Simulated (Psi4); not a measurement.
# OMP2/cc-pVTZ (density fitting for correlation) run of SiHCl (SMILES [SiH]Cl), part 2 of 2

Psi4 1.11. The steps go on from the part before.

### 3 The distorted shape at the same level

clhsi.xyz

```xyz
3
ClHSi
Si    -1.095375     0.636410    -0.524930
Cl     1.275420     0.352820     0.736230
H     -1.274205    -0.858350    -0.793340
```

calc.py

```python
import psi4

psi4.set_memory(2200000000)
psi4.set_num_threads(1)
psi4.set_output_file('psi4.out', False)

with open('clhsi.xyz') as f:
    atoms = ''.join(f.readlines()[2:])
molecule = psi4.geometry('0 1\n' + atoms + 'symmetry c1\nno_reorient\nno_com')

psi4.set_options({
    'basis': 'cc-pVTZ',
    'puream': True,
    'e_convergence': 1e-09,
    'd_convergence': 1e-08,
    'scf_type': 'pk',
    'num_frozen_docc': 10,
})

e = psi4.energy('omp2', molecule=molecule)
print('E =', round(e, 9))
```

Launch:

```
python calc.py
```

psi4.out:

```text
Psi4 1.11 release

   => Loading Basis Set <=

    Name: CC-PVTZ
    Role: ORBITAL
    Keyword: BASIS

         ---------------------------------------------------------
                                   SCF
                              RHF Reference
                        1 Threads,   2098 MiB Core
         ---------------------------------------------------------

  ==> Geometry <==

    Molecular point group: c1
    Full point group: C1

    Geometry (in Angstrom), charge = 0, multiplicity = 1:

       Center              X                  Y                   Z               Mass
    ------------   -----------------  -----------------  -----------------  -----------------
         SI          -1.095375000000     0.636410000000    -0.524930000000    27.976926534650
         CL           1.275420000000     0.352820000000     0.736230000000    34.968852682000
         H           -1.274205000000    -0.858350000000    -0.793340000000     1.007825032230

  Running in c1 symmetry.

  Rotational constants: A =      1.01877  B =      0.14135  C =      0.12412 [cm^-1]
  Rotational constants: A =  30541.81574  B =   4237.43557  C =   3721.15476 [MHz]
  Nuclear repulsion =   54.287710093059282

  Charge       = 0
  Multiplicity = 1
  Electrons    = 32
  Nalpha       = 16
  Nbeta        = 16

  ==> Algorithm <==

  SCF Algorithm Type is PK.
  DIIS enabled.
  MOM disabled.
  Fractional occupation disabled.
  Guess Type is SAD.
  Energy threshold   = 1.00e-09
  Density threshold  = 1.00e-08
  Integral threshold = 1.00e-12

  ==> Primary Basis <==

  Basis Set: CC-PVTZ
    Blend: CC-PVTZ
    Number of shells: 30
    Number of basis functions: 82
    Number of Cartesian functions: 93
    Spherical Harmonics?: true
    Max angular momentum: 3

  ==> Integral Setup <==

  Using in-core PK algorithm.
   Calculation information:
      Number of atoms:                   3
      Number of AO shells:              30
      Number of primitives:            128
      Number of atomic orbitals:        93
      Number of basis functions:        82

      Integral cutoff                 1.00e-12
      Number of threads:                 1

  Performing in-core PK
  Using 11583812 doubles for integral storage.
  We computed 107475 shell quartets total.
  Whereas there are 108345 unique shell quartets.

  ==> DiskJK: Disk-Based J/K Matrices <==

    J tasked:                  Yes
    K tasked:                  Yes
    wK tasked:                  No
    Memory [MiB]:             1573
    Schwarz Cutoff:          1E-12

  Minimum eigenvalue in the overlap matrix is 5.7178801684E-03.
  Reciprocal condition number of the overlap matrix is 1.4367162254E-03.
    Using symmetric orthogonalization.

  ==> Pre-Iterations <==

  SCF Guess: Superposition of Atomic Densities via on-the-fly atomic UHF (no occupation information).

   -------------------------
    Irrep   Nso     Nmo
   -------------------------
     A         82      82
   -------------------------
    Total      82      82
   -------------------------

  ==> Iterations <==

                        Total Energy        Delta E     RMS |[F,P]|

   @RHF iter SAD:  -748.10877046811186   -7.48109e+02   0.00000e+00
   @RHF iter   1:  -748.94498066556343   -8.36210e-01   3.11509e-03 DIIS/ADIIS
   @RHF iter   2:  -748.98014745531952   -3.51668e-02   1.70155e-03 DIIS/ADIIS
   @RHF iter   3:  -748.99058424549162   -1.04368e-02   1.90994e-04 DIIS/ADIIS
   @RHF iter   4:  -748.99091930548184   -3.35060e-04   5.50648e-05 DIIS
   @RHF iter   5:  -748.99097025771607   -5.09522e-05   1.90060e-05 DIIS
   @RHF iter   6:  -748.99097917737981   -8.91966e-06   7.14870e-06 DIIS
   @RHF iter   7:  -748.99098035978136   -1.18240e-06   2.27524e-06 DIIS
   @RHF iter   8:  -748.99098046448989   -1.04709e-07   4.61893e-07 DIIS
   @RHF iter   9:  -748.99098046730990   -2.82000e-09   1.54534e-07 DIIS
   @RHF iter  10:  -748.99098046773156   -4.21664e-10   4.42338e-08 DIIS
   @RHF iter  11:  -748.99098046777181   -4.02451e-11   1.31062e-08 DIIS
   @RHF iter  12:  -748.99098046777590   -4.09273e-12   4.01019e-09 DIIS
  Energy and wave function converged.

  ==> Post-Iterations <==

    Orbital Energies [Eh]
    ---------------------

    Doubly Occupied:

       1A   -104.775047     2A    -68.908585     3A    -10.497784
       4A     -7.963920     5A     -7.963221     6A     -7.963056
       7A     -6.246335     8A     -4.346927     9A     -4.345774
      10A     -4.345152    11A     -0.997955    12A     -0.688001
      13A     -0.457802    14A     -0.407617    15A     -0.404921
      16A     -0.383233

    Virtual:

      17A     -0.033868    18A      0.023236    19A      0.132421
      20A      0.249030    21A      0.305305    22A      0.306747
      23A      0.320917    24A      0.321718    25A      0.327749
      26A      0.358396    27A      0.404539    28A      0.429843
      29A      0.553274    30A      0.568066    31A      0.570004
      32A      0.628389    33A      0.718701    34A      0.722963
      35A      0.733521    36A      0.746038    37A      0.765566
      38A      0.906583    39A      0.936341    40A      1.054674
      41A      1.100427    42A      1.123499    43A      1.126307
      44A      1.138363    45A      1.149410    46A      1.157828
      47A      1.242575    48A      1.249536    49A      1.364941
      50A      1.376188    51A      1.423918    52A      1.530461
      53A      1.642404    54A      2.225642    55A      2.309565
      56A      2.309945    57A      2.318515    58A      2.354962
      59A      2.367651    60A      2.383095    61A      2.409906
      62A      2.469247    63A      2.470090    64A      2.474250
      65A      2.474343    66A      2.534764    67A      2.539217
      68A      2.639241    69A      2.645975    70A      2.657920
      71A      2.681724    72A      2.979151    73A      3.268354
      74A      3.518972    75A      3.534918    76A      3.756819
      77A      3.786554    78A      4.160771    79A      4.177094
      80A      4.213074    81A      4.866713    82A      5.137044

    Final Occupation by Irrep:
              A
    DOCC [    16 ]
    NA   [    16 ]
    NB   [    16 ]

  @RHF Final Energy:  -748.99098046777590

   => Energetics <=

    Nuclear Repulsion Energy =             54.2877100930592817
    One-Electron Energy =               -1145.1667231292813085
    Two-Electron Energy =                 341.8880325684460786
    Total Energy =                       -748.9909804677758984

Computation Completed

Properties will be evaluated at   0.000000,   0.000000,   0.000000 [a0]

Properties computed using the SCF density matrix

 Multipole Moments:

 ------------------------------------------------------------------------------------
     Multipole            Electronic (a.u.)      Nuclear  (a.u.)        Total (a.u.)
 ------------------------------------------------------------------------------------

 L = 1.  Multiply by 2.5417464519 to convert [e a0] to [Debye]
 Dipole X            :        -11.5235614            9.5859854           -1.9375761
 Dipole Y            :        -26.4971915           26.5493859            0.0521944
 Dipole Z            :         -9.3160415            8.2648117           -1.0512298
 Magnitude           :                                                    2.2049965

 ------------------------------------------------------------------------------------

	total time  =         20 seconds =       0.33 minutes
  Constructing Basis Sets for DFOCC...

   => Loading Basis Set <=

    Name: (CC-PVTZ AUX)
    Role: JKFIT
    Keyword: DF_BASIS_SCF

   => Loading Basis Set <=

    Name: (CC-PVTZ AUX)
    Role: RIFIT
    Keyword: DF_BASIS_CC

  Module DFOCC Options:
  ----------------------------------------------------------------------------
  ACTIVE                        => (empty)
  BASIS_RELATIVISTIC            => (empty)
  BENCH                         => (empty)
  CC_DIIS_MAX_VECS              => (empty)
  CC_DIIS_MIN_VECS              => (empty)
  CC_LAMBDA                     => (empty)
  CC_MAXITER                    => (empty)
  CC_TYPE                       => (empty)
  CHOLESKY                      => FALSE           !
  CHOLESKY_TOLERANCE            => (empty)
  CI_TYPE                       => (empty)
  COMPUT_S2                     => (empty)
  CUBEPROP_BASIS_FUNCTIONS      => (empty)
  CUBEPROP_FILEPATH             => (empty)
  CUBEPROP_ISOCONTOUR_THRESHOLD => (empty)
  CUBEPROP_ORBITALS             => (empty)
  CUBEPROP_TASKS                => (empty)
  CUBIC_BASIS_TOLERANCE         => (empty)
  CUBIC_BLOCK_MAX_POINTS        => (empty)
  CUBIC_GRID_OVERAGE            => (empty)
  CUBIC_GRID_SPACING            => (empty)
  CUTOFF                        => (empty)
  DDX                           => (empty)
  DEBUG                         => (empty)
  DERTYPE                       => (empty)
  DF_BASIS_CC                   => (empty)
  DIE_IF_NOT_CONVERGED          => (empty)
  DKH_ORDER                     => (empty)
  DOCC                          => (empty)
  DO_DIIS                       => (empty)
  DO_LEVEL_SHIFT                => (empty)
  DO_SCS                        => FALSE           !
  DO_SOS                        => FALSE           !
  E3_SCALE                      => (empty)
  EKT_IP                        => (empty)
  EXTERNAL_POTENTIAL_SYMMETRY   => (empty)
  E_CONVERGENCE                 => 1e-09           !
  FREEZE_CORE                   => (empty)
  FREEZE_CORE_POLICY            => (empty)
  FROZEN_DOCC                   => (empty)
  FROZEN_UOCC                   => (empty)
  HESS_TYPE                     => (empty)
  INTEGRAL_CUTOFF               => (empty)
  INTEGRAL_PACKAGE              => (empty)
  LEVEL_SHIFT                   => (empty)
  LINEQ_SOLVER                  => (empty)
  LITERAL_CFOUR                 => (empty)
  LS_THC_BASIS_TOLERANCE        => (empty)
  LS_THC_DF                     => (empty)
  LS_THC_PRUNING_SCHEME         => (empty)
  LS_THC_RADIAL_POINTS          => (empty)
  LS_THC_SPHERICAL_POINTS       => (empty)
  LS_THC_S_EPSILON              => (empty)
  LS_THC_WEIGHTS_TOLERANCE      => (empty)
  MAT_NUM_COLUMN_PRINT          => (empty)
  MAX_MOGRAD_CONVERGENCE        => (empty)
  MAX_RADIAL_MOMENT             => (empty)
  MBIS_D_CONVERGENCE            => (empty)
  MBIS_MAXITER                  => (empty)
  MBIS_PRUNING_SCHEME           => (empty)
  MBIS_RADIAL_POINTS            => (empty)
  MBIS_SPHERICAL_POINTS         => (empty)
  MOLDEN_WITH_VIRTUAL           => (empty)
  MOLDEN_WRITE                  => (empty)
  MO_DIIS_NUM_VECS              => (empty)
  MO_MAXITER                    => (empty)
  MO_STEP_MAX                   => (empty)
  MP2_AMP_TYPE                  => (empty)
  MP2_OS_SCALE                  => (empty)
  MP2_SOS_SCALE                 => (empty)
  MP2_SOS_SCALE2                => (empty)
  MP2_SS_SCALE                  => (empty)
  MP2_TYPE                      => (empty)
  MP_TYPE                       => (empty)
  NAT_ORBS                      => FALSE           !
  NUM_FROZEN_DOCC               => 10              !
  NUM_FROZEN_UOCC               => (empty)
  NUM_GPUS                      => (empty)
  OCC_ORBS_PRINT                => (empty)
  OEPROP                        => (empty)
  OO_SCALE                      => (empty)
  OPT_METHOD                    => (empty)
  ORBITAL_OPTIMIZER_PACKAGE     => (empty)
  ORB_OPT                       => TRUE            !
  ORB_RESP_SOLVER               => (empty)
  ORTH_TYPE                     => (empty)
  PARENT_SYMMETRY               => (empty)
  PCG_BETA_TYPE                 => (empty)
  PCG_CONVERGENCE               => (empty)
  PCG_MAXITER                   => (empty)
  PCM                           => (empty)
  PE                            => (empty)
  PPL_TYPE                      => (empty)
  PRINT                         => (empty)
  PRINT_NOONS                   => (empty)
  PROPERTIES                    => (empty)
  PROPERTIES_ORIGIN             => (empty)
  PUREAM                        => TRUE            !
  QCHF                          => (empty)
  QC_MODULE                     => (empty)
  RAS1                          => (empty)
  RAS2                          => (empty)
  RAS3                          => (empty)
  RAS4                          => (empty)
  READ_SCF_3INDEX               => (empty)
  REGULARIZATION                => (empty)
  REG_PARAM                     => (empty)
  RELATIVISTIC                  => (empty)
  REMP_A                        => (empty)
  RESTRICTED_DOCC               => (empty)
  RESTRICTED_UOCC               => (empty)
  RMS_MOGRAD_CONVERGENCE        => (empty)
  R_CONVERGENCE                 => (empty)
  SCF_TYPE                      => PK              !
  SCREENING                     => (empty)
  SCS_TYPE                      => (empty)
  SOCC                          => (empty)
  SOS_TYPE                      => (empty)
  TRIPLES_IABC_TYPE             => (empty)
  WFN                           => (empty)
  WFN_TYPE                      => DF-OMP2         !
  WRITER_FILE_LABEL             => (empty)
  ZORA_BASIS_TOLERANCE          => (empty)
  ZORA_NR_DEBUG                 => (empty)
  ZORA_PRUNING_SCHEME           => (empty)
  ZORA_RADIAL_POINTS            => (empty)
  ZORA_SPHERICAL_POINTS         => (empty)

	Warning: cc_lambda option is changed to TRUE
	For this residual convergence, default PCG convergence is:     1.00e-07
	For this energy convergence, default RMS orbital gradient is:     3.16e-07
	For this energy convergence, default MAX orbital gradient is:     2.00e-06

 ==============================================================================
 ==============================================================================
 ==============================================================================

                      DF-OMP2 (DF-OO-MP2)

 ==============================================================================
 ==============================================================================
 ==============================================================================

	MO Hessian type is changed to 'HF'
	MO spaces...

	 FC   OCC   VIR   FV
	----------------------
	 10    6    66    0
	Number of basis functions in the DF-HF basis: 272
	Number of basis functions in the DF-CC basis: 274

	Minimum required memory for amplitudes:      3.59 MB

	Computing DF-MP2 energy using SCF MOs (Canonical DF-MP2)...
	=======================================================================
	Nuclear Repulsion Energy (a.u.)    :    54.28771009305928
	DF-HF Energy (a.u.)                :  -748.99098046777590
	REF Energy (a.u.)                  :  -748.99098046777590
	DF-MP2 Correlation Energy (a.u.)   :    -0.28574858776211
	DF-MP2 Total Energy (a.u.)         :  -749.27672905553800
	=======================================================================

	Number of independent-pairs: 1116

 ==============================================================================
 ================ Performing DF-OMP2 iterations... ============================
 ==============================================================================
	            Minimizing DF-MP2-L Functional
	            ------------------------------
 Iter       E_total           DE           RMS MO Grad      MAX MO Grad      RMS T2
 ----    ---------------    ----------     -----------      -----------     ----------
	successfully fired up coupled DIIS...
   1     -749.2805999708     -3.86e-03       4.48e-04         6.69e-03        5.53e-05
   2     -749.2809353405     -3.35e-04       2.30e-04         3.55e-03        1.73e-05
   3     -749.2810354546     -1.00e-04       1.19e-04         2.67e-03        3.28e-06
   4     -749.2810677171     -3.23e-05       7.44e-05         1.85e-03        5.27e-07
   5     -749.2810874735     -1.98e-05       3.19e-05         7.68e-04        4.65e-07
   6     -749.2810909905     -3.52e-06       1.64e-05         2.58e-04        1.46e-07
   7     -749.2810917481     -7.58e-07       8.81e-06         2.11e-04        1.08e-07
   8     -749.2810918847     -1.37e-07       6.74e-06         1.85e-04        4.56e-08
   9     -749.2810919646     -7.99e-08       5.44e-06         1.58e-04        2.60e-08
  10     -749.2810920329     -6.83e-08       4.32e-06         1.25e-04        2.95e-08
  11     -749.2810921042     -7.13e-08       2.97e-06         7.67e-05        1.05e-08
  12     -749.2810921383     -3.42e-08       1.95e-06         4.07e-05        2.38e-08
  13     -749.2810921509     -1.26e-08       1.33e-06         1.93e-05        6.28e-09
  14     -749.2810921562     -5.32e-09       8.48e-07         1.34e-05        1.42e-08
  15     -749.2810921586     -2.36e-09       4.83e-07         9.69e-06        2.70e-09
  16     -749.2810921591     -5.50e-10       3.63e-07         8.15e-06        1.96e-09
  17     -749.2810921595     -3.95e-10       2.47e-07         6.63e-06        1.32e-09
  18     -749.2810921597     -1.66e-10       1.93e-07         5.32e-06        2.29e-09
  19     -749.2810921598     -8.40e-11       1.62e-07         4.46e-06        1.07e-09
  20     -749.2810921599     -7.25e-11       1.34e-07         3.46e-06        6.41e-10
  21     -749.2810921599     -7.86e-11       9.60e-08         2.06e-06        4.35e-10
  22     -749.2810921600     -4.85e-11       4.94e-08         1.08e-06        1.01e-09
  23     -749.2810921600     -8.87e-12       3.08e-08         7.81e-07        5.60e-10
  24     -749.2810921600     -2.84e-12       2.16e-08         6.13e-07        7.40e-11

 ==============================================================================
 ======================== DF-OMP2 ITERATIONS ARE CONVERGED ====================
 ==============================================================================

	Computing MP2 energy using optimized MOs...
	=======================================================================
	Nuclear Repulsion Energy (a.u.)    :    54.28771009305928
	DF-HF Energy (a.u.)                :  -748.99098046777590
	REF Energy (a.u.)                  :  -748.98618747006697
	DF-MP2 Correlation Energy (a.u.)   :    -0.29011169221030
	DF-MP2 Total Energy (a.u.)         :  -749.28109215998620
	=======================================================================

	=======================================================================
	================ DF-OMP2 FINAL RESULTS ================================
	=======================================================================
	Nuclear Repulsion Energy (a.u.)    :    54.28771009305928
	DF-HF Energy (a.u.)                :  -748.99098046777590
	REF Energy (a.u.)                  :  -748.98618747006697
	DF-OMP2 Correlation Energy (a.u.)  :    -0.29011169221451
	Edfomp2 - Eref (a.u.)              :    -0.29490468992344
	DF-OMP2 Total Energy (a.u.)        :  -749.28109215999041
	=======================================================================

	total time  =         62 seconds =       1.03 minutes
```

On the terminal:

```text
E = -749.28109216
```

It took 86 s on 1 thread of Intel Xeon at 2.50GHz (Skylake/Cascade Lake), shared host; peak memory 0.48 GiB.

### 4 Summary of results

This closing draws on all 2 parts.

At OMP2/cc-pVTZ (density fitting for correlation), 10 core orbitals frozen:

| quantity | value |
| --- | --- |
| first shape: total energy | -749.33256 Eh |
| first shape: HOMO energy (Hartree–Fock orbitals) | -9.49 eV |
| first shape: LUMO energy (Hartree–Fock orbitals) | 0.26 eV |
| first shape: HOMO–LUMO gap (Hartree–Fock orbitals) | 9.75 eV |
| first shape: correlation energy (10 core orbitals frozen) | -291.5 mEh |
| distorted shape: total energy | -749.28109 Eh |
| distorted shape: HOMO energy (Hartree–Fock orbitals) | -10.43 eV |
| distorted shape: LUMO energy (Hartree–Fock orbitals) | -0.92 eV |
| distorted shape: HOMO–LUMO gap (Hartree–Fock orbitals) | 9.51 eV |
| distorted shape: correlation energy (10 core orbitals frozen) | -290.1 mEh |
| energy change with the Si1–Cl2 bond stretched from 2.077 to 2.700 Å | 1.400 eV |

What this shows: With the Si1–Cl2 bond stretched from 2.077 to 2.700 Å the energy rises by 1.40 eV (135 kJ/mol). The first shape isn't relaxed at this level, so the change isn't measured from a minimum.
